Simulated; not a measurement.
## How the width of the whole s-p valence band of diamond moves with the method

The widths are compared with each other, not with a measured width.

Q: Put these levels in order of the width of the whole s-p valence band that they give for diamond, smallest first: PBE, dielectric-dependent PBE hybrid, rVV10, r²SCANh. rVV10 is at its own relaxed cell, which is larger than the measured cell used for the others.

A: rVV10 (21.11 eV), PBE (21.47 eV), dielectric-dependent PBE hybrid (22.93 eV), r²SCANh (23.35 eV)

rVV10 is at its own relaxed cell (5.76 Å³/atom), the other levels at the measured one (5.67 Å³/atom). A larger cell narrows the valence band, so part of the difference between rVV10 and PBE comes from the volume.

Widths are read from band energies on the run's k points.  The dielectric-dependent PBE hybrid took an exact-exchange fraction of 0.171 (1/ε∞ as computed). Values are at the measured cell; rVV10 at the level's own equilibrium cell. Cutoffs and k meshes differ between the levels. The program's density-functional and Hartree–Fock values are scalar-relativistic unless marked +SOC, with PAW data made under PBE.
